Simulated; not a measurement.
Program: an electronic-structure code.

The input (input.yaml):

```yaml
crystal:
  periodic: [false, false, false]
  atoms:
    - { symbol: Al, position_ang: [-0.044354, -0.087633, 0.055468] }
    - { symbol: H, position_ang: [-0.651211, 0.005023, 1.520648] }
    - { symbol: C, position_ang: [1.803687, 0.118879, -0.596242] }
    - { symbol: H, position_ang: [2.555798, -0.676714, -0.297367] }
    - { symbol: H, position_ang: [1.799253, 0.424946, -1.756323] }
    - { symbol: H, position_ang: [2.244289, 0.987346, -0.007517] }
    - { symbol: Cl, position_ang: [-1.856312, -0.150953, -1.104885] }
basis:
  gaussian: { orbitals: def2-SVP }
hamiltonian:
  xc: pbe0
md:
  timestep: 1.0
  n_steps: 25
  ensemble: langevin
  temperature: 1000.0
  initial_velocities: maxwell_boltzmann
  seed: 269191
  masses: [{ species: H, mass: 3.016 }]
```

Run as:

```bash
$ dft run input.yaml --threads 1 --pin off --max-ram 2048MiB --backend cpu --events-out ev --progress --plain --runs-dir out
```

Task: Does this input run?

Result: The input was rejected before any iteration.

```
Error: YAML parse error: error: line 18 column 13: unknown variant `langevin`, expected one of nve, nve_milne, nvt_langevin, nvt_nose_hoover, npt_langevin
  --> <input>:18:13
   |
16 |   timestep: 1.0
17 |   n_steps: 25
18 |   ensemble: langevin
   |             ^ unknown variant `langevin`, expected one of nve, nve_milne, nvt_langevin, nvt_nose_hoover, npt_langevin
19 |   temperature: 1000.0
20 |   initial_velocities: maxwell_boltzmann
```

Time and hardware: the PBE0/def2-SVP dynamics run behind this (7 atoms in its input) lasted 0.02 s of wall time on one thread of Arm Neoverse V2. The host was shared with other jobs. The program was a development build.
